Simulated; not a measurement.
Zinc-blende HgTe, treated with r²SCAN50 (plane waves, PAW).

Numerical settings: plane-wave cutoff 520 eV, 8×8×8 k mesh, Fermi–Dirac smearing 0.01 eV, scalar-relativistic PAW data made under PBE.

Properties against volume:

| V (Å³/atom) | P (GPa) | direct gap at Γ (eV) |
|---|---|---|
| 32.130 | 3.08 | 2.135 |
| 32.975 | 1.52 | 2.035 |
| 33.821 | 0.18 | 1.938 |
| 34.661 | -0.98 | 1.843 |
| 35.512 | -1.99 | 1.750 |

A straight line through the gaps at Γ against ln V gives a volume deformation potential dE_g(Γ)/d ln V of -3.8 eV: the gap at Γ widens under compression.

Spin–orbit coupling is not included; with these elements it can move the gap by several tenths of an eV or more.

The program is a first-principles code.
